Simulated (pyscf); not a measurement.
HO–Al [singlet] + NH₃ → HN=Al–OH + H₂, a concerted two-bond exchange (singlet surface; H–N, H–N broken, Al–N, H–H formed). Optimised with ωB97X-D3(BJ)/def2-SVP in PySCF. Energies in kcal/mol from the separated reactants.

Small-basis levels: PySCF, no dispersion term, spherical d functions. AM1 to PM7: differences of heats of formation from MOPAC, which are fitted to 298 K values and so differ in kind from electronic energies by zero-point and thermal terms. GFN2-xTB: tblite. Cost: rough CPU time at the saddle relative to B3LYP/6-31G*, from one job on a shared machine.

| level | barrier | reaction energy | cost |
|---|---|---|---|
| HF/STO-3G | 114.0 | +63.2 | 0.05 |
| HF/6-31G* | 109.6 | +54.5 | 0.08 |
| BP86/6-31G* | 60.5 | +42.5 | 2 |
| PBE/6-31G* | 59.9 | +43.2 | 2 |
| B3LYP/STO-3G | 62.3 | +36.0 | 0.6 |
| B3LYP/LANL2DZ | 72.9 | +47.2 | 0.7 |
| M06-2X/6-31G* | 78.2 | +44.2 | 2 |
| PBE/def2-SVP | 57.3 | +42.7 | 2 |
| B3LYP/def2-SVP | 68.7 | +44.1 | 1 |
| GFN2-xTB | 41.0 | +27.8 | – |
| PM3 | 43.1 | -42.0 | – |
| PM6 | 74.3 | +16.3 | – |
| ωB97M-D3(BJ)/def2-TZVP | 81.3 | +44.2 | – |

Against the last row the barrier runs from -40.2 (GFN2-xTB) to +32.8 kcal/mol (HF/STO-3G). ωB97M-D3(BJ)/def2-TZVP has limits of its own. On the reactant side the descent ends in an adduct with a Al–N contact, 7.7 kcal/mol under the separated species and 89.5 kcal/mol under the saddle at ωB97X-D3(BJ)/def2-TZVP. What is counted as formed (Al–N) is already present as a longer contact in the reactant adduct; forming that adduct is a step of its own. The same reactants have a lower saddle, for a swap of H atoms between O and N that only gives back HO–Al [singlet] + NH₃ (barrier +33.4 kcal/mol at ωB97M-D3(BJ)/def2-TZVP, against +81.3 kcal/mol here). One saddle was located; it need not be the lowest between these sides. One closed-shell reference is unstable to symmetry breaking; treat the single-reference values with care.
